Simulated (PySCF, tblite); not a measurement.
## A complex of hydrogen bromide and 2 × hydrogen fluoride

A gas-phase complex of hydrogen bromide and 2 × hydrogen fluoride; neutral, singlet. The structure comes from a short search (6 tight-binding starts) and was relaxed by PBE0-D3(BJ)/def2-SVPD; another way of binding may lie lower. Frequencies by PBE0-D3(BJ)/def2-SVPD show no clear imaginary mode.

Parts: 1 = hydrogen bromide (Br), atoms 1–2; 2 = hydrogen fluoride (F), atoms 3–4; 3 = hydrogen fluoride (F), atoms 5–6.

```xyz
6

Br    0.355   -0.173    0.041
H    -0.992   -0.192   -0.467
F    -0.554   -3.111   -0.776
H     0.009   -2.432   -0.455
F    -2.451   -1.373   -1.206
H    -1.947   -2.160   -1.144
```
Atom numbers follow the order of the file, from 1.

| contact | kind (by geometry) | distance (Å) | angle (°) |
| --- | --- | --- | --- |
| H6···F3 | hydrogen bond | 1.726 | 156 |
| H2···F5 | hydrogen bond | 2.018 | 144 |
| H4···Br1 | hydrogen bond | 2.338 | 149 |

Interaction energies are complex less parts, with the parts frozen as they stand in it; counterpoise-corrected, in kcal/mol (PySCF).

Question: Give the interaction energy at each level run.

Answer: 
```tsv
level	interaction	superposition error removed
wB97M-D3(BJ)/def2-TZVPD	-11.06	-0.21
PBE0-D3(BJ)/def2-TZVPD	-12.41	-0.21
RI-MP2/aug-cc-pVTZ	-10.38	-2.41
```

Question: What holds them together? Decompose the wB97M-D3(BJ)/def2-TZVPD energy: frozen parts, their antisymmetrised product, then relaxation.

Answer: electrostatic -19.3, Pauli repulsion +22.5, orbital relaxation -12.7, dispersion correction -1.8 kcal/mol, which sum to the value before the counterpoise correction; the Pauli term holds the exchange-correlation of the frozen density too. Of the attraction, 57 % is electrostatic, 38 % is orbital relaxation, 5 % is dispersion correction.

Question: Are the pair energies additive?

Answer: The pairs sum to -8.49 kcal/mol (1–2 -2.4, 1–3 -1.9, 2–3 -4.2); the rest of -2.56 is a many-body strengthening.

The parts were also relaxed and run alone, at the levels used for the complex: shieldings by PBE0/pcSseg-2; core levels by delta-SCF with SCAN, pcX-2 on the ionised atom and pcseg-1 elsewhere, spin-free X2C.

Values alone: F5–H6 bond (Å): 0.920; shielding of H6 (ppm): 29.19; shielding of F3 (ppm): 410.9; shielding of H2 (ppm): 30.82; shielding of F5 (ppm): 410.9; F3 1s core level (eV): 694.12; F5 1s core level (eV): 694.12.

Question: What does binding change?

Answer: 
| property | alone | in the complex | change |
| --- | --- | --- | --- |
| F5–H6 bond (Å) | 0.920 | 0.937 | +0.017 |
| shielding of H6 (ppm) | 29.19 | 25.09 | -4.10 |
| shielding of F3 (ppm) | 410.9 | 364.1 | -46.8 |
| shielding of H2 (ppm) | 30.82 | 27.27 | -3.54 |
| shielding of F5 (ppm) | 410.9 | 379.2 | -31.7 |
| F3 1s core level (eV) | 694.12 | 694.10 | -0.01 |
| F5 1s core level (eV) | 694.12 | 693.55 | -0.57 |

Question: What are the binding energy from relaxed parts (wB97M-D3(BJ)/def2-TZVPD), and ΔH and ΔG of association at 298.15 K and 1 atm?

Answer: -10.67 kcal/mol, -6.85 with zero-point energy; ΔH -8.6 and ΔG +6.6 kcal/mol, from harmonic vibrations by PBE0-D3(BJ)/def2-SVPD with low modes damped.

Shieldings and excitations lack spin-orbit coupling, which matters at and next to atoms heavier than Zn.

The 6 runs behind this took 3 min in all, one thread each of Arm Neoverse V2 on a shared host, launched as `OMP_NUM_THREADS=1 python cluster_run.py task.json out`.
